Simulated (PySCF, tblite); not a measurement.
# C₂HF: bond homolysis, part 2 of 2

tblite 0.8.0 and PySCF 2.14.0. Atoms count from 0. Earlier steps stand in the parts before.

### Step 14. Single point (C₂F radical): r2SCAN/ma-def2-TZVP

Geometry: PBE0-D3(BJ)/def2-SVP.

The job: settings as JSON, then the geometry in Å.

```
{"job": {"kind": "sp", "xc": "r2SCAN", "basis": "ma-def2-TZVP", "grid": 2, "scf": {"level_shift": 0.3, "max_cycle": 100}}, "charge": 0, "multiplicity": 2}
C     -0.621587     0.010521    -0.001064
C      0.536878     0.033675    -0.516090
F      1.779440    -0.129448    -0.665991
```

The program printed, shortened:

```text
final grid: 34024 points
cycle   1  E = -175.7489072174  dE =  4.660e-01  |g| = 3.538e-01  |ddm| = 1.113e+00
cycle   2  E = -175.7555776062  dE = -6.670e-03  |g| = 3.702e-01  |ddm| = 5.010e-01
cycle   3  E = -175.8046150145  dE = -4.904e-02  |g| = 1.148e-01  |ddm| = 1.651e-01
cycle   4  E = -175.8117326160  dE = -7.118e-03  |g| = 3.562e-02  |ddm| = 9.963e-02
cycle   5  E = -175.8125828006  dE = -8.502e-04  |g| = 1.317e-02  |ddm| = 3.554e-02
cycle   6  E = -175.8129873858  dE = -4.046e-04  |g| = 9.729e-03  |ddm| = 2.345e-02
cycle   7  E = -175.8133291620  dE = -3.418e-04  |g| = 7.487e-03  |ddm| = 2.495e-02
cycle   8  E = -175.8136099183  dE = -2.808e-04  |g| = 6.150e-03  |ddm| = 2.314e-02
cycle   9  E = -175.8138013965  dE = -1.915e-04  |g| = 5.195e-03  |ddm| = 1.596e-02
cycle  10  E = -175.8139759578  dE = -1.746e-04  |g| = 6.007e-03  |ddm| = 2.285e-02
[... 26 cycles left out ...]
cycle  37  E = -175.8145989485  dE = -3.343e-08  |g| = 9.266e-04  |ddm| = 3.444e-04
cycle  38  E = -175.8145990606  dE = -1.121e-07  |g| = 7.991e-04  |ddm| = 2.533e-04
cycle  39  E = -175.8145992662  dE = -2.057e-07  |g| = 5.606e-04  |ddm| = 4.205e-04
cycle  40  E = -175.8145994539  dE = -1.877e-07  |g| = 2.693e-04  |ddm| = 6.815e-04
cycle  41  E = -175.8145995345  dE = -8.056e-08  |g| = 9.112e-05  |ddm| = 5.882e-04
cycle  42  E = -175.8145995668  dE = -3.228e-08  |g| = 1.273e-04  |ddm| = 5.164e-04
cycle  43  E = -175.8145995803  dE = -1.349e-08  |g| = 1.900e-04  |ddm| = 4.132e-04
cycle  44  E = -175.8145995977  dE = -1.746e-08  |g| = 1.719e-04  |ddm| = 2.238e-04
cycle  45  E = -175.8145996180  dE = -2.027e-08  |g| = 7.849e-05  |ddm| = 1.591e-04
cycle  46  E = -175.8145996256  dE = -7.626e-09  |g| = 3.025e-05  |ddm| = 1.076e-04
level shift removed, Fock matrix diagonalised once more
converged SCF energy = -175.8145996256
```

It took 18 s on 1 thread of INTEL XEON PLATINUM 8581C at 2.10GHz, shared host.

### Step 15. Single point (H radical): r2SCAN/ma-def2-TZVP

Geometry: atom.

The job: settings as JSON, then the geometry in Å.

```
{"job": {"kind": "sp", "xc": "r2SCAN", "basis": "ma-def2-TZVP", "grid": 2, "scf": {"level_shift": 0.3, "max_cycle": 100}}, "charge": 0, "multiplicity": 2}
H      0.000000     0.000000     0.000000
```

The program printed:

```text
final grid: 5376 points
cycle   1  E = -0.4991472275  dE = -6.066e-02  |g| = 2.653e-02  |ddm| = 3.403e-01
cycle   2  E = -0.4998821430  dE = -7.349e-04  |g| = 6.948e-03  |ddm| = 3.486e-02
cycle   3  E = -0.4999531850  dE = -7.104e-05  |g| = 2.397e-03  |ddm| = 1.324e-02
cycle   4  E = -0.4999625704  dE = -9.385e-06  |g| = 8.618e-04  |ddm| = 5.745e-03
cycle   5  E = -0.4999637697  dE = -1.199e-06  |g| = 3.089e-04  |ddm| = 1.965e-03
cycle   6  E = -0.4999639228  dE = -1.531e-07  |g| = 1.107e-04  |ddm| = 6.943e-04
cycle   7  E = -0.4999639423  dE = -1.959e-08  |g| = 3.980e-05  |ddm| = 2.472e-04
cycle   8  E = -0.4999639449  dE = -2.524e-09  |g| = 1.445e-05  |ddm| = 8.828e-05
level shift removed, Fock matrix diagonalised once more
converged SCF energy = -0.4999639449
```

Wall time 0.1 s (1 thread of INTEL XEON PLATINUM 8581C at 2.10GHz, shared host).

### Step 16. Single point (C₂H radical): r2SCAN/ma-def2-TZVP

Geometry: PBE0-D3(BJ)/def2-SVP.

The job: settings as JSON, then the geometry in Å.

```
{"job": {"kind": "sp", "xc": "r2SCAN", "basis": "ma-def2-TZVP", "grid": 2, "scf": {"level_shift": 0.3, "max_cycle": 100}}, "charge": 0, "multiplicity": 2}
C     -0.614880     0.032229    -0.059358
C      0.544839    -0.018653    -0.408704
H     -1.644439     0.078648     0.250147
```

The program printed, shortened:

```text
final grid: 27792 points
cycle   1  E = -76.5639393934  dE =  1.499e-01  |g| = 1.742e-01  |ddm| = 1.050e+00
cycle   2  E = -76.5810784635  dE = -1.714e-02  |g| = 9.820e-02  |ddm| = 1.905e-01
cycle   3  E = -76.5869517928  dE = -5.873e-03  |g| = 4.075e-02  |ddm| = 8.061e-02
cycle   4  E = -76.5885037791  dE = -1.552e-03  |g| = 1.722e-02  |ddm| = 4.216e-02
cycle   5  E = -76.5890966869  dE = -5.929e-04  |g| = 1.062e-02  |ddm| = 2.508e-02
cycle   6  E = -76.5894610948  dE = -3.644e-04  |g| = 7.588e-03  |ddm| = 1.800e-02
cycle   7  E = -76.5897212067  dE = -2.601e-04  |g| = 5.025e-03  |ddm| = 1.892e-02
cycle   8  E = -76.5898460299  dE = -1.248e-04  |g| = 3.412e-03  |ddm| = 1.312e-02
cycle   9  E = -76.5899107032  dE = -6.467e-05  |g| = 2.365e-03  |ddm| = 1.181e-02
cycle  10  E = -76.5899313745  dE = -2.067e-05  |g| = 1.418e-03  |ddm| = 5.790e-03
[... 10 cycles left out ...]
cycle  21  E = -76.5899482270  dE = -1.926e-07  |g| = 3.000e-04  |ddm| = 5.764e-04
cycle  22  E = -76.5899483623  dE = -1.353e-07  |g| = 2.287e-04  |ddm| = 4.498e-04
cycle  23  E = -76.5899484562  dE = -9.388e-08  |g| = 2.508e-04  |ddm| = 5.608e-04
cycle  24  E = -76.5899485254  dE = -6.925e-08  |g| = 2.828e-04  |ddm| = 5.771e-04
cycle  25  E = -76.5899485888  dE = -6.335e-08  |g| = 2.460e-04  |ddm| = 3.948e-04
cycle  26  E = -76.5899486350  dE = -4.623e-08  |g| = 2.094e-04  |ddm| = 3.188e-04
cycle  27  E = -76.5899486682  dE = -3.316e-08  |g| = 1.682e-04  |ddm| = 2.556e-04
cycle  28  E = -76.5899486896  dE = -2.143e-08  |g| = 1.339e-04  |ddm| = 1.995e-04
cycle  29  E = -76.5899487034  dE = -1.385e-08  |g| = 1.055e-04  |ddm| = 1.595e-04
cycle  30  E = -76.5899487121  dE = -8.634e-09  |g| = 8.133e-05  |ddm| = 1.241e-04
level shift removed, Fock matrix diagonalised once more
converged SCF energy = -76.5899487121
```

Run time: 6.5 s. Hardware: 1 thread of INTEL XEON PLATINUM 8581C at 2.10GHz, shared host.

### Step 17. Single point (F radical): r2SCAN/ma-def2-TZVP

Geometry: atom.

The job: settings as JSON, then the geometry in Å.

```
{"job": {"kind": "sp", "xc": "r2SCAN", "basis": "ma-def2-TZVP", "grid": 2, "scf": {"level_shift": 0.3, "max_cycle": 100}}, "charge": 0, "multiplicity": 2}
F      0.000000     0.000000     0.000000
```

The program printed:

```text
final grid: 11608 points
cycle   1  E = -99.7231648034  dE = -4.805e-02  |g| = 1.441e-01  |ddm| = 4.737e-01
cycle   2  E = -99.7280263918  dE = -4.862e-03  |g| = 2.420e-02  |ddm| = 4.416e-02
cycle   3  E = -99.7283428888  dE = -3.165e-04  |g| = 5.919e-03  |ddm| = 1.456e-02
cycle   4  E = -99.7283743114  dE = -3.142e-05  |g| = 2.855e-03  |ddm| = 5.296e-03
cycle   5  E = -99.7283793443  dE = -5.033e-06  |g| = 7.619e-04  |ddm| = 1.798e-03
cycle   6  E = -99.7283800709  dE = -7.265e-07  |g| = 2.312e-04  |ddm| = 8.115e-04
cycle   7  E = -99.7283801520  dE = -8.109e-08  |g| = 7.971e-05  |ddm| = 2.698e-04
cycle   8  E = -99.7283801657  dE = -1.377e-08  |g| = 3.859e-05  |ddm| = 1.138e-04
cycle   9  E = -99.7283801717  dE = -5.992e-09  |g| = 3.063e-05  |ddm| = 7.217e-05
level shift removed, Fock matrix diagonalised once more
converged SCF energy = -99.7283801717
```

It took 0.46 s on 1 thread of INTEL XEON PLATINUM 8581C at 2.10GHz, shared host.

### Step 18. Results

The summary covers parts 1 to 2.

| quantity | value |
| --- | --- |
| strongest single infrared mode (GFN2-xTB) | 2377 cm⁻¹, 161 km/mol |
| zero-point energy (GFN2-xTB) | 12.4 kcal/mol |
| point group | Cinfv |
| rotational constants (main isotopes) | 9.71, 9.71 GHz |
| bond enthalpy (ΔH), C0–H3 (M06-2X/def2-TZVP) | 559.3 kJ/mol |
| bond enthalpy (ΔH), C1–F2 (M06-2X/def2-TZVP) | 551.3 kJ/mol |

What this shows: No mode is imaginary among the 7: a minimum at this level. The strongest single mode, at 2377 cm⁻¹, moves mainly C1. Unscaled tight-binding wavenumbers are off by several per cent, some by more. Its intensities can rank the bands wrongly. Relaxing lowered the energy by 0.027 eV in 7 steps; the close pair that moved most is C0–H3, from 1.046 to 1.073 Å (PBE0/def2-SVP). At M06-2X/def2-TZVP the bond enthalpy (ΔH) runs from 551.3 kJ/mol (C1–F2) to 559.3 kJ/mol (C0–H3).

Hardware for the timed runs behind this: one thread of Arm Neoverse V2 or Intel Xeon Platinum 8581C. The machines were shared with other jobs.
